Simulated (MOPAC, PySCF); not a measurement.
C₄H₆, SMILES `C#CCC`, neutral singlet in the gas phase. 

Cartesian coordinates (Å):
SMILES: C#CCC
```xyz
10

C      2.2317    -0.4578    -0.1973
C      1.1594     0.0680    -0.1630
C     -0.1611     0.6829    -0.1138
C     -1.2669    -0.3150     0.2253
H      3.1871    -0.9215    -0.2294
H     -0.3673     1.1531    -1.0778
H     -0.1477     1.4882     0.6239
H     -1.0897    -0.7727     1.1978
H     -1.3109    -1.1106    -0.5174
H     -2.2347     0.1853     0.2516
```
Charge 0, spin multiplicity 1.

All levels are single points at this geometry (CAM-B3LYP-D3(BJ)/def2-TZVP); Pople sets use spherical d functions. Orbital energies aren't observables, and empty levels follow the basis.

HF/STO-3G in PySCF gives gap (eV) = 19.68.

Q: Estimate the gap (eV) from each of these levels: CAM-B3LYP-D3(BJ)/def2-TZVP in PySCF; PBE-D3(BJ)/def2-TZVP in PySCF; B3LYP/3-21G in PySCF; B3LYP/6-311+G** in PySCF; B3LYP/6-31G* in PySCF; M06-2X/6-31G* in PySCF; PBE/6-31G* in PySCF; SVWN5/6-31G* in PySCF; HF/3-21G in PySCF; HF/6-31G* in PySCF; PM3 in MOPAC; PM6 in MOPAC.

A: 
```json
[
 {"level": "CAM-B3LYP-D3(BJ)/def2-TZVP in PySCF", "gap (eV)": "10.91"},
 {"level": "PBE-D3(BJ)/def2-TZVP in PySCF", "gap (eV)": "6.54"},
 {"level": "B3LYP/3-21G in PySCF", "gap (eV)": "9.04"},
 {"level": "B3LYP/6-311+G** in PySCF", "gap (eV)": "7.54"},
 {"level": "B3LYP/6-31G* in PySCF", "gap (eV)": "8.72"},
 {"level": "M06-2X/6-31G* in PySCF", "gap (eV)": "11.51"},
 {"level": "PBE/6-31G* in PySCF", "gap (eV)": "6.88"},
 {"level": "SVWN5/6-31G* in PySCF", "gap (eV)": "6.81"},
 {"level": "HF/3-21G in PySCF", "gap (eV)": "16.48"},
 {"level": "HF/6-31G* in PySCF", "gap (eV)": "16.04"},
 {"level": "PM3 in MOPAC", "gap (eV)": "12.68"},
 {"level": "PM6 in MOPAC", "gap (eV)": "12.59"}
]
```
